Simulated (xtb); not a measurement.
xtb input:

```bash
xtb mol.xyz --gfn 2 --sp --chrg -1 --uhf 0
```
mol.xyz:
```
3

P      0.00516854    -0.00153424     0.11648047
H     -0.05009241     1.03292111    -0.85964720
H     -0.02743573    -1.00990756    -0.88755990
```

Task: What final total energy does it print?

Result: -3.69831 Eh (GFN2-xTB).
